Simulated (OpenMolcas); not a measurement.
**[NH3]+ (SMILES [NH3+]): a chain of runs**

Wanted: a series of 9 runs (ROHF/3-21G, CASSCF(7,7)/3-21G, CASPT2(7,7)/3-21G, CASPT2[IPEA 0](7,7)/3-21G, SC-NEVPT2(7,7)/3-21G, PC-NEVPT2(7,7)/3-21G, MC-PDFT[tPBE](7,7)/3-21G, MRCI(7,7)/3-21G, and more) of [NH3]+. 

The results are computed with OpenMolcas 26.06.

### 1 The structure to begin with

[NH3]+: 4 atoms, total charge +1, spin state doublet. SMILES: `[NH3+]`. The N1–H4 distance was set to 1.798 Å, away from the relaxed value. At this shape a bond of the SMILES string is far longer than usual.

Bond lengths: N1–H2 1.028 Å, N1–H3 1.028 Å. Angles: H2–N1–H3 120.0°.

### 2 The energy at ROHF/3-21G (run 1)

geom.xyz reads:

```xyz
4

N     -0.363202    -0.360727     0.576264
H      0.147358    -0.598657     1.435894
H     -1.358802    -0.599427     0.486784
H      0.484620     0.479080    -0.769160
```

step1.input reads:

```
&GATEWAY
  BasLib=$CurrDir
  Coord=geom.xyz
  Basis=3-21G
  Group=NoSym

&SEWARD

&SCF
  UHF
  Charge=1
  Spin=2
  PrOrbitals=1 1

&RASSCF
  FileOrb=$Project.UnaOrb
  Spin=2
  Nactel=1 0 0
  Inactive=4
  Ras2=1
  OutOrbitals=Canonical
  OrbListing=Nothing
```

The basis set 3-21G is read from a file made from the Basis Set Exchange's data (not shown).

Started as:

```console
export MOLCAS_MEM=1860
pymolcas step1.input > step1.log
```

The program printed:

```text
--- Start Module: gateway ---
[...]
--- Stop Module: gateway /rc=_RC_ALL_IS_WELL_ ---
[...]
      Basis functions           15
[...]
--- Start Module: scf ---
[...]
       Convergence after  22 Iterations
[...]
::    Total SCF energy                                -55.4480507923
[...]
      Total spin, S                                     0.6883239173
[...]
--- Stop Module: scf /rc=_RC_ALL_IS_WELL_ ---
--- Start Module: rasscf ---
[...]
      Number of active orbitals                  1
[...]
      Spin quantum number                      0.5
[...]
      Active orbitals                            1
[...]
      Number of CSFs                             1
[...]
      Number of root(s) required                 1
[...]
      Convergence after 10 iterations
[...]
      printout of CI-coefficients larger than  0.05 for root  1
      energy=     -55.430078
      conf/sym  1     Coeff  Weight
             1  u   1.00000 1.00000
      Natural orbitals and occupation numbers for root  1
      sym 1:   1.000000
      ************************************************************************************************************************
      *                                                    Final results                                                     *
[...]
::    RASSCF root number  1 Total energy:    -55.43007801
[...]
      Total electronic charge=    9.000000
      Total            charge=    1.000000
[...]
      Dipole Moment (debye):
      Origin of the operator (angstrom)=   -0.3417   -0.3392    0.5422
                   X=  1.0621E+00               Y=  1.0580E+00               Z= -1.6848E+00           Total=  2.2552E+00
      Center of Charge (angstrom)
[...]
--- Stop Module: rasscf /rc=_RC_ALL_IS_WELL_ ---
[...]
```

Run time: 3.3 s. Hardware: 1 thread of Intel Xeon Platinum 8259CL at 2.50GHz (Skylake/Cascade Lake), shared host; peak memory 0.37 GiB.

### 3 The energy at CASSCF(7,7)/3-21G (run 2)

geom.xyz is that of step 2.

step2.inp reads:

```
* H3N CASSCF
&GATEWAY
BasLib=$CurrDir
Coord=geom.xyz
Basis=3-21G
Group=NoSym
&SEWARD
&RASSCF
FileOrb=$CurrDir/step1.RasOrb
Spin=2
Nactel=7 0 0
Inactive=1
Ras2=7
OrbListing=Nothing
OrbAppear=Compact
```

The basis set 3-21G is read from a file made from the Basis Set Exchange's data (not shown).

Started as:

```console
export MOLCAS_MEM=1860
pymolcas step2.inp > step2.log
```

The program printed:

```text
--- Start Module: gateway ---
[...]
--- Stop Module: gateway /rc=_RC_ALL_IS_WELL_ ---
--- Start Module: seward ---
[...]
      Basis functions           15
--- Stop Module: seward /rc=_RC_ALL_IS_WELL_ ---
--- Start Module: rasscf ---
[...]
      Number of active orbitals                  7
[...]
      Spin quantum number                      0.5
[...]
      Active orbitals                            7
[...]
      Number of CSFs                           784
[...]
      Number of root(s) required                 1
[...]
      Convergence after  9 iterations
[...]
      printout of CI-coefficients larger than  0.05 for root  1
      energy=     -55.527977
      conf/sym  1111111     Coeff  Weight
             1  222u000   0.95138 0.90513
             8  22udu00   0.12568 0.01580
            35  22uud00   0.07351 0.00540
            80  220u200   0.21584 0.04659
           115  202u002   0.06529 0.00426
           123  ud2u0ud  -0.05939 0.00353
      Natural orbitals and occupation numbers for root  1
      sym 1:   1.982607   1.974435   1.875680   1.000000   0.123609   0.020864   0.022806
      ************************************************************************************************************************
      *                                                    Final results                                                     *
[...]
::    RASSCF root number  1 Total energy:    -55.52797704
[...]
      Total electronic charge=    9.000000
      Total            charge=    1.000000
[...]
      Dipole Moment (debye):
      Origin of the operator (angstrom)=   -0.3417   -0.3392    0.5422
                   X=  4.8012E-01               Y=  4.8098E-01               Z= -7.6130E-01           Total=  1.0205E+00
      Center of Charge (angstrom)
[...]
--- Stop Module: rasscf /rc=_RC_ALL_IS_WELL_ ---
[...]
```

Wall time 2.6 s (1 thread of Intel Xeon Platinum 8259CL at 2.50GHz (Skylake/Cascade Lake), shared host); peak memory 0.37 GiB.

Run 3 isn't shown in full; the table further down has it.

### 4 A single-point energy at CASPT2[IPEA 0](7,7)/3-21G (run 4)

geom.xyz is that of step 3.

step4.inp reads:

```
&gateway
 baslib=$CurrDir
 coord=geom.xyz
 basis=3-21G
 group=NoSym

&seward

&rasscf
 fileorb=$CurrDir/step2.RasOrb
 spin=2
 nactel=7 0 0
 inactive=1
 ras2=7
 orblisting=Nothing
 orbappear=Compact

&caspt2
 ipea=0
 imaginary=0.1
 frozen=1
```

The basis set 3-21G is read from a file made from the Basis Set Exchange's data (not shown).

Started as:

```console
export MOLCAS_MEM=1860
pymolcas step4.inp > step4.log
```

The program printed:

```text
--- Start Module: gateway ---
[...]
--- Stop Module: gateway /rc=_RC_ALL_IS_WELL_ ---
[...]
      Basis functions           15
[...]
      Number of active orbitals                  7
[...]
      Spin quantum number                      0.5
[...]
      Active orbitals                            7
[...]
      Number of CSFs                           784
[...]
      Number of root(s) required                 1
[...]
      Convergence after  6 iterations
[...]
      printout of CI-coefficients larger than  0.05 for root  1
      energy=     -55.527977
      conf/sym  1111111     Coeff  Weight
             1  222u000  -0.95138 0.90513
             8  22udu00  -0.12567 0.01579
            35  22uud00  -0.07351 0.00540
            80  220u200  -0.21584 0.04659
           115  202u002  -0.06529 0.00426
           123  ud2u0ud   0.05939 0.00353
      Natural orbitals and occupation numbers for root  1
      sym 1:   1.982606   1.974433   1.875683   1.000000   0.123605   0.020865   0.022808
      ************************************************************************************************************************
      *                                                    Final results                                                     *
[...]
::    RASSCF root number  1 Total energy:    -55.52797704
[...]
      Total electronic charge=    9.000000
      Total            charge=    1.000000
[...]
      Dipole Moment (debye):
      Origin of the operator (angstrom)=   -0.3417   -0.3392    0.5422
                   X=  4.8017E-01               Y=  4.8103E-01               Z= -7.6139E-01           Total=  1.0206E+00
      Center of Charge (angstrom)
[...]
      E2 (Variational):          -0.0307997518
      Total energy:             -55.5587767883
[...]
      Reference weight:           0.99076
[...]
::    CASPT2 Root  1     Total energy:    -55.55877679
[...]
```

It took 2.6 s on 1 thread of Intel Xeon Platinum 8259CL at 2.50GHz (Skylake/Cascade Lake), shared host; peak memory 0.37 GiB.

Runs 5 to 8 aren't shown in full; the table further down has their settings and results.

### 5 The energy at MRACPF(7,7)/3-21G (run 9)

geom.xyz is that of step 4.

step9.inp reads:

```
>>> EXPORT MOLCAS_PRINT=2

&gateway
 baslib = $CurrDir
 coord = geom.xyz
 basis = 3-21G
 group = NoSym

&seward

&rasscf
 fileorb = $CurrDir/step2.RasOrb
 spin = 2
 nactel = 7 0 0
 inactive = 1
 ras2 = 7
 orblisting = Nothing
 orbappear = Compact

&motra
 lumorb
 frozen = 1

&guga
 electrons = 7
 spin = 2
 inactive = 0
 active = 7
 ciall = 1

&mrci
 acpf
```

The basis set 3-21G is read from a file made from the Basis Set Exchange's data (not shown).

Started as:

```console
export MOLCAS_MEM=1860
pymolcas step9.inp > step9.log
```

The program printed:

```text
--- Start Module: gateway ---
[...]
--- Stop Module: gateway /rc=_RC_ALL_IS_WELL_ ---
[...]
      Basis functions           15
[...]
      Number of active orbitals                  7
[...]
      Spin quantum number                      0.5
[...]
      Active orbitals                            7
[...]
      Number of CSFs                           784
[...]
      Number of root(s) required                 1
[...]
      Convergence after  6 iterations
[...]
      printout of CI-coefficients larger than  0.05 for root  1
      energy=     -55.527977
      conf/sym  1111111     Coeff  Weight
             1  222u000  -0.95138 0.90513
             8  22udu00  -0.12567 0.01579
            35  22uud00  -0.07351 0.00540
            80  220u200  -0.21584 0.04659
           115  202u002  -0.06529 0.00426
           123  ud2u0ud   0.05939 0.00353
      Natural orbitals and occupation numbers for root  1
      sym 1:   1.982606   1.974433   1.875683   1.000000   0.123605   0.020865   0.022808
      ************************************************************************************************************************
      *                                                    Final results                                                     *
[...]
::    RASSCF root number  1 Total energy:    -55.52797704
[...]
      Dipole Moment (debye):
      Origin of the operator (angstrom)=   -0.3417   -0.3392    0.5422
                   X=  4.8017E-01               Y=  4.8103E-01               Z= -7.6139E-01           Total=  1.0206E+00
      Center of Charge (angstrom)
[...]
--- Start Module: guga ---
[...]
--- Stop Module: guga /rc=_RC_ALL_IS_WELL_ ---
[...]
       USE THE DEFAULT ACPF G-VALUE GFAC=  0.28571428571428570
[...]
      Total electronic charge=    9.000000
      Total            charge=    1.000000
[...]
  ACPF State   1     Total energy:    -55.56306378
[...]
```

Run time: 7.8 s. Hardware: 1 thread of Intel Xeon Platinum 8259CL at 2.50GHz (Skylake/Cascade Lake), shared host; peak memory 0.37 GiB.

### 6 Overview of the runs

| run | level | active rule | inactive | energy (Eh) | wall time |
| --- | --- | --- | --- | --- | --- |
| 1 | ROHF/3-21G | – | – | -55.430078 | 3.3 s |
| 2 | CASSCF(7,7)/3-21G | full valence | 1 | -55.527977 | 2.6 s |
| 3 | CASPT2(7,7)/3-21G | full valence | 1 | -55.558029 | 2.7 s |
| 4 | CASPT2[IPEA 0](7,7)/3-21G | full valence | 1 | -55.558777 | 2.6 s |
| 5 | SC-NEVPT2(7,7)/3-21G | full valence | 1 | -55.556785 | 2.9 s |
| 6 | PC-NEVPT2(7,7)/3-21G | full valence | 1 | -55.557801 | 3 s |
| 7 | MC-PDFT[tPBE](7,7)/3-21G | full valence | 1 | -55.684455 | 3 s |
| 8 | MRCI(7,7)/3-21G | full valence | 1 | -55.562760 | 7.8 s |
| 9 | MRACPF(7,7)/3-21G | full valence | 1 | -55.563064 | 7.8 s |

### 7 Outcome

| quantity | value |
| --- | --- |
| run 9, MRACPF(7,7)/3-21G: total energy | -55.56306 Eh |

What this shows: Below the ROHF energy at the same shape and in the same basis (3-21G): CASSCF(7,7) -97.9 mEh; CASPT2(7,7) -128.0 mEh; CASPT2[IPEA 0](7,7) -128.7 mEh; SC-NEVPT2(7,7) -126.7 mEh; PC-NEVPT2(7,7) -127.7 mEh; MRCI(7,7) -132.7 mEh. Active-space methods hold only the correlation inside their space unless a perturbation or CI step follows. All runs together took 36 s, the longest 7.8 s.
